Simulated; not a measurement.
**Nudged elastic band run: C2H4N2O2**

The input (input.yaml):

```yaml
crystal:
  periodic: [false, false, false]
  atoms:
    - { symbol: "N", position_ang: [-0.727781, -1.100397, -0.071297] }
    - { symbol: C, position_ang: [0.169814, -0.396497, 0.596339] }
    - { symbol: O, position_ang: [0.623653, -0.906568, 1.729877] }
    - { symbol: "N", position_ang: [0.647569, 0.776958, 0.217866] }
    - { symbol: C, position_ang: [0.185443, 1.297974, -0.937713] }
    - { symbol: O, position_ang: [-0.651314, 0.797577, -1.704957] }
    - { symbol: H, position_ang: [-1.055909, -2.003246, 0.279263] }
    - { symbol: H, position_ang: [-1.009062, -0.580157, -0.961979] }
    - { symbol: H, position_ang: [1.266447, -0.231995, 2.051668] }
    - { symbol: H, position_ang: [0.63404, 2.29525, -1.196067] }
basis:
  gaussian: { orbitals: def2-SVP }
hamiltonian:
  xc: lda
neb:
  order_check: false
  images: 7
  f_tol: 0.03
  max_iterations: 60
  final_atoms:
    - { symbol: "N", position_ang: [-0.68823413, -1.00157131, -0.11193655] }
    - { symbol: C, position_ang: [0.20945557, -0.40201548, 0.66310504] }
    - { symbol: O, position_ang: [0.52498818, -1.05575835, 1.76863036] }
    - { symbol: "N", position_ang: [0.82841922, 0.74673152, 0.46100604] }
    - { symbol: C, position_ang: [0.67480034, 1.57954076, -0.57722507] }
    - { symbol: O, position_ang: [-0.3076801, 1.1301084, -1.42256537] }
    - { symbol: H, position_ang: [-1.06958646, -1.91727562, 0.14185006] }
    - { symbol: H, position_ang: [-0.9435688, -0.46526695, -0.95926913] }
    - { symbol: H, position_ang: [1.19906163, -0.45795651, 2.1783238] }
    - { symbol: H, position_ang: [-0.34475544, 1.79236253, -2.13891919] }
  initial_path:
    images:
      - { positions_ang: [[-0.727781, -1.100397, -0.071297], [0.169814, -0.396497, 0.596339], [0.623653, -0.906568, 1.729877], [0.647569, 0.776958, 0.217866], [0.185443, 1.297974, -0.937713], [-0.651314, 0.797577, -1.704957], [-1.055909, -2.003246, 0.279263], [-1.009062, -0.580157, -0.961979], [1.266447, -0.231995, 2.051668], [0.63404, 2.29525, -1.196067]] }
      - { positions_ang: [[-0.6731864, -1.1354505, -0.10003513], [0.18646461, -0.39950778, 0.58519454], [0.59372859, -0.93058586, 1.72103427], [0.68719333, 0.77383333, 0.25647106], [0.24134199, 1.3232325, -0.90576295], [-0.63306491, 0.90024156, -1.65226483], [-1.05853299, -1.96727365, 0.29509571], [-1.01985852, -0.601961, -0.94668222], [1.23056283, -0.27263847, 2.10062642], [0.52825149, 2.25900889, -1.35067686]] }
      - { positions_ang: [[-0.6185918, -1.170504, -0.12877326], [0.20311522, -0.40251856, 0.57405009], [0.56380417, -0.95460373, 1.71219153], [0.72681766, 0.77070865, 0.29507612], [0.29724098, 1.348491, -0.87381291], [-0.61481582, 1.00290612, -1.59957266], [-1.06115698, -1.9313013, 0.31092841], [-1.03065505, -0.62376501, -0.93138544], [1.19467866, -0.31328195, 2.14958483], [0.42246297, 2.22276777, -1.50528673]] }
      - { positions_ang: [[-0.56399721, -1.2055575, -0.15751138], [0.21976583, -0.40552934, 0.56290563], [0.53387976, -0.97862159, 1.7033488], [0.76644199, 0.76758398, 0.33368118], [0.35313996, 1.3737495, -0.84186286], [-0.59656673, 1.10557068, -1.54688048], [-1.06378097, -1.89532895, 0.32676112], [-1.04145157, -0.64556901, -0.91608866], [1.15879449, -0.35392542, 2.19854325], [0.31667446, 2.18652666, -1.65989659]] }
      - { positions_ang: [[-0.50940261, -1.240611, -0.18624951], [0.23641643, -0.40854012, 0.55176117], [0.50395535, -1.00263946, 1.69450606], [0.80606632, 0.76445931, 0.37228624], [0.40903895, 1.399008, -0.80991281], [-0.57831765, 1.20823523, -1.49418831], [-1.06640497, -1.8593566, 0.34259383], [-1.0522481, -0.66737302, -0.90079189], [1.12291032, -0.39456889, 2.24750167], [0.21088595, 2.15028554, -1.81450646]] }
      - { positions_ang: [[-0.55411049, -1.18085108, -0.16767127], [0.22967622, -0.40690896, 0.57959714], [0.50921356, -1.01591918, 1.71303714], [0.81165454, 0.76002736, 0.39446619], [0.4754793, 1.44414119, -0.75174088], [-0.51065826, 1.18870353, -1.47628258], [-1.06720034, -1.87383636, 0.29240789], [-1.02507828, -0.6168465, -0.9154112], [1.14194815, -0.4104158, 2.2302072], [0.0719756, 2.06080479, -1.89560964]] }
      - { positions_ang: [[-0.59881837, -1.12109116, -0.14909303], [0.222936, -0.4052778, 0.60743311], [0.51447177, -1.0291989, 1.73156821], [0.81724277, 0.75559541, 0.41664614], [0.54191964, 1.48927438, -0.69356894], [-0.44299887, 1.16917182, -1.45837684], [-1.06799571, -1.88831611, 0.24222195], [-0.99790845, -0.56631998, -0.93003051], [1.16098597, -0.4262627, 2.21291273], [-0.06693474, 1.97132404, -1.97671282]] }
      - { positions_ang: [[-0.64352625, -1.06133123, -0.13051479], [0.21619579, -0.40364664, 0.63526908], [0.51972997, -1.04247862, 1.75009929], [0.82283099, 0.75116347, 0.43882609], [0.60835999, 1.53440757, -0.635397], [-0.37533949, 1.14964011, -1.4404711], [-1.06879109, -1.90279587, 0.192036], [-0.97073863, -0.51579347, -0.94464982], [1.1800238, -0.44210961, 2.19561827], [-0.20584509, 1.88184329, -2.05781601]] }
      - { positions_ang: [[-0.68823413, -1.00157131, -0.11193655], [0.20945557, -0.40201548, 0.66310504], [0.52498818, -1.05575835, 1.76863036], [0.82841922, 0.74673152, 0.46100604], [0.67480034, 1.57954076, -0.57722507], [-0.3076801, 1.1301084, -1.42256537], [-1.06958646, -1.91727562, 0.14185006], [-0.9435688, -0.46526695, -0.95926913], [1.19906163, -0.45795651, 2.1783238], [-0.34475544, 1.79236253, -2.13891919]] }
```

Command:

```bash
$ dft run input.yaml --threads 2 --pin off --max-ram 3072MiB --backend cpu --events-out ev --progress --plain --runs-dir out
```

Output, in part (warnings, iteration lines, the closing report on the highest movable image, with atoms numbered from 0):

```
NEB end point (image 0): max|allowed force component| = 1.299e-2 eV/Å (the criterion of neb.relax_end_points is 1.000e-2)
NEB end point (image 8): max|allowed force component| = 1.290e-2 eV/Å (the criterion of neb.relax_end_points is 1.000e-2)
NEB iter   1: max|band force component| = 6.066e0 eV/Å  barrier→ = 4.0845 eV  barrier← = 1.4938 eV  Δτ_max = 0.1312 Å  (278 SCF iters)
NEB iter   2: max|band force component| = 1.902e0 eV/Å  barrier→ = 3.5743 eV  barrier← = 0.9836 eV  Δτ_max = 0.1907 Å  (240 SCF iters)
NEB iter   3: max|band force component| = 2.607e0 eV/Å  barrier→ = 3.4175 eV  barrier← = 0.8268 eV  Δτ_max = 0.1001 Å  (255 SCF iters)
NEB iter   4: max|band force component| = 7.277e-1 eV/Å  barrier→ = 3.4033 eV  barrier← = 0.8127 eV  Δτ_max = 0.0798 Å  (228 SCF iters)
NEB iter   5: max|band force component| = 4.682e-1 eV/Å  barrier→ = 3.3920 eV  barrier← = 0.8013 eV  CI = image 5  Δτ_max = 0.0678 Å  (222 SCF iters)
NEB iter   6: max|band force component| = 3.946e-1 eV/Å  barrier→ = 3.3863 eV  barrier← = 0.7956 eV  CI = image 5  Δτ_max = 0.0270 Å  (221 SCF iters)
NEB iter   7: max|band force component| = 1.745e-1 eV/Å  barrier→ = 3.3826 eV  barrier← = 0.7919 eV  CI = image 5  Δτ_max = 0.0116 Å  (230 SCF iters)
NEB iter   8: max|band force component| = 5.213e-2 eV/Å  barrier→ = 3.3819 eV  barrier← = 0.7913 eV  CI = image 5  Δτ_max = 0.0234 Å  (229 SCF iters)
NEB iter   9: max|band force component| = 6.549e-2 eV/Å  barrier→ = 3.3814 eV  barrier← = 0.7907 eV  CI = image 5  Δτ_max = 0.0048 Å  (224 SCF iters)
NEB iter  10: max|band force component| = 3.250e-2 eV/Å  barrier→ = 3.3813 eV  barrier← = 0.7907 eV  CI = image 5  Δτ_max = 0.0034 Å  (234 SCF iters)
NEB iter  11: max|band force component| = 5.930e-2 eV/Å  barrier→ = 3.3813 eV  barrier← = 0.7906 eV  CI = image 5  Δτ_max = 0.0017 Å  (238 SCF iters)
NEB iter  12: max|band force component| = 1.267e-2 eV/Å  barrier→ = 3.3813 eV  barrier← = 0.7906 eV  CI = image 5  Δτ_max = 0.0000 Å  (455 SCF iters)
Total energy: -9131.46322526 eV, -335.5750840004 hartree
Atom 0 at    -0.699510    -1.031679    -0.097121 Å, force     0.001143     0.002480     0.000520 eV/Å
Atom 1 at     0.199123    -0.400777     0.646602 Å, force     0.000746    -0.000220    -0.000338 eV/Å
Atom 2 at     0.565512    -1.019039     1.755867 Å, force    -0.001012    -0.000214     0.000491 eV/Å
Atom 3 at     0.761223     0.770997     0.396361 Å, force     0.000652    -0.000185    -0.000043 eV/Å
Atom 4 at     0.463772     1.475429    -0.692037 Å, force    -0.000780    -0.000370    -0.000535 eV/Å
Atom 5 at    -0.438156     0.992968    -1.580569 Å, force     0.000121     0.001289     0.000084 eV/Å
Atom 6 at    -1.068563    -1.940675     0.197823 Å, force    -0.000341    -0.000972    -0.000994 eV/Å
Atom 7 at    -0.965746    -0.515427    -0.966197 Å, force    -0.000993    -0.001587     0.000237 eV/Å
Atom 8 at     1.222817    -0.400739     2.155927 Å, force     0.000326     0.000475     0.000132 eV/Å
Atom 9 at     0.042427     2.017842    -1.813658 Å, force     0.000139    -0.000696     0.000446 eV/Å
Dipole moment:    -0.263548    -0.641213     0.202935 e Å
```

The forces met the threshold. Neighbouring images differ by up to 1.3 eV, so the band resolves the path poorly. A vibrational analysis at the climbing image gives one clearly imaginary mode, 1601i cm⁻¹: a first-order saddle point. The orbitals stay closed-shell, which can raise the energy where a bond breaks towards radicals; this wasn't checked here.

Final band (atoms are numbered from 1 in the order of the input):

| image | path coordinate (Å) | energy (eV) | C5–H10 (Å) | O6–H10 (Å) |
| --- | --- | --- | --- | --- |
| 0 | 0.00 | 0.00 | 1.12 | 2.04 |
| 1 | 0.25 | 0.08 | 1.12 | 1.97 |
| 2 | 0.50 | 0.53 | 1.12 | 1.82 |
| 3 | 0.74 | 1.53 | 1.13 | 1.61 |
| 4 | 0.99 | 2.79 | 1.19 | 1.39 |
| 5 | 1.24 | 3.38 | 1.32 | 1.16 |
| 6 | 1.48 | 3.05 | 1.52 | 1.01 |
| 7 | 1.73 | 2.68 | 1.74 | 0.98 |
| 8 | 1.97 | 2.59 | 1.88 | 0.98 |

Time of the run: 2.7 min on 2 threads of Arm Neoverse N1, on a shared host, peak memory 0.13 GiB.
